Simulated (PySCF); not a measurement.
**What PySCF settings do for CN**

Base input, run as `OMP_NUM_THREADS=1 python input.py` with PySCF 2.14:

```python
from pyscf import gto, scf

mol = gto.M(
    atom='C 0 0 0; N 0 0 1.105',
    basis='6-31g',
    charge=0,
    spin=1,
    verbose=4,
)
mf = scf.UHF(mol)
mf.kernel()
mf.analyze()
print('orbital energies (hartree):', [e[max(0, n-3):n+3].round(4) for e, n in zip(mf.mo_energy, mol.nelec)])
```

Base result: E(SCF) = -92.149565 Eh, ⟨S²⟩ = 1.029, μz(SCF) = -2.30 D. The bond length is a typed value, not an optimised one. No search for the lowest solution was made.

Hardware: Arm Neoverse V2, 1 thread, shared host. Wall time 0.68 s, peak memory 0.12 GiB.

Each row names what differs from the base; energies in brackets are changes from the base.

| change | result |
| --- | --- |
| functional: none (Hartree–Fock) → hse06; SCF type: UHF → UKS | E(SCF) = -92.560203 Eh, 10 cycles, ⟨S²⟩ = 0.762, μz(SCF) = -1.54 D |
| density fitting: none → def2-universal-jkfit | E(SCF) = -92.149533 Eh (+0.0009 eV), ⟨S²⟩ = 1.029, μz(SCF) = -2.30 D |
| spin (2S): 1 → 3 [a high spin state] | E(SCF) = -91.930176 Eh (+5.9699 eV), ⟨S²⟩ = 3.820, μz(SCF) = -2.00 D |
| geometry: bond 1.105 → bond 1.182 | not converged: SCF after 50 cycles |
| electric field along z (a.u.): none → -0.01 | E(SCF) = -92.159366 Eh (-0.2667 eV), 14 cycles, ⟨S²⟩ = 1.023, μz(SCF) = -2.68 D |
| geometry: bond 1.105 → bond 1.238 [spin-contaminated] | not converged: SCF after 50 cycles |
| functional: none (Hartree–Fock) → mn15; SCF type: UHF → UKS | E(SCF) = -92.545922 Eh, 12 cycles, ⟨S²⟩ = 0.764, μz(SCF) = -1.78 D |
| basis set: 6-31g → lanl2dz | E(SCF) = -92.155691 Eh (-0.1667 eV), ⟨S²⟩ = 1.024, μz(SCF) = -2.31 D |
| charge: 0 → 1; spin (2S): 1 → 2 [another spin of the ion may lie lower] [a high spin state] | E(SCF) = -91.662981 Eh (+13.2406 eV), 15 cycles, ⟨S²⟩ = 2.105 |
| basis set: 6-31g → cc-pvtz-dk; spin-free X2C: off → on | E(SCF) = -92.274981 Eh, ⟨S²⟩ = 0.944, μz(SCF) = -2.24 D |
| convergence threshold: default → 1e-05 | E(SCF) = -92.149561 Eh (+0.0001 eV), 12 cycles, ⟨S²⟩ = 1.023, μz(SCF) = -2.30 D |
| spin (2S): 1 → 15 [unsound on purpose] | stops with AssertionError |
| functional: none (Hartree–Fock) → revtpss; SCF type: UHF → UKS | E(SCF) = -92.657234 Eh, 9 cycles, ⟨S²⟩ = 0.756, μz(SCF) = -1.20 D |
| smearing width (hartree): none → 0.01 [smearing does not keep the typed spin] | E(SCF) = -91.984708 Eh (+4.4860 eV), 9 cycles, μz(SCF) = -1.56 D |
| functional: none (Hartree–Fock) → hcth407; SCF type: UHF → UKS | E(SCF) = -92.647892 Eh, 10 cycles, ⟨S²⟩ = 0.758, μz(SCF) = -1.26 D |
| length unit: angstrom → bohr [unsound on purpose] | E(SCF) = -88.843592 Eh (+89.9601 eV), 14 cycles, ⟨S²⟩ = 0.753, μz(SCF) = -1.80 D |
| point-group symmetry: off → on | E(SCF) = -92.149565 Eh (+0.0000 eV), ⟨S²⟩ = 1.029, μz(SCF) = -2.30 D |
| step after the SCF: analyze → ccsd(t); frozen orbitals: default → 2 | E(SCF) = -92.149565 Eh (+0.0000 eV), E(CCSD) − E(SCF) = -0.18610 Eh, (T) = -0.00548 Eh, ⟨S²⟩ = 1.029, μz(SCF) = -2.30 D |
| geometry: bond 1.105 → bond 2.21 [an earlier cycle lay lower, so not the lowest solution of its kind] | E(SCF) = -91.866690 Eh (+7.6974 eV), ⟨S²⟩ = 0.915, μz(SCF) = -2.36 D |
| basis set: 6-31g → sto-3g | not converged: SCF after 50 cycles |
| geometry: bond 1.105 → bond 0.884 | E(SCF) = -91.821178 Eh (+8.9359 eV), 12 cycles, ⟨S²⟩ = 0.784, μz(SCF) = -2.29 D |
| basis set: 6-31g → tzvp-def2 [unsound on purpose] | stops with BasisNotFoundError (tzvp-def2) |

Q: Order these changes by how far they move the SCF energy from the base, largest first: (1) density fitting: none → def2-universal-jkfit; (2) electric field along z (a.u.): none → -0.01; (3) geometry: bond 1.105 → bond 0.884; (4) geometry: bond 1.105 → bond 2.21.

A: (3) +8.9359 eV, (4) +7.6974 eV, (2) -0.2667 eV, (1) +0.0009 eV.
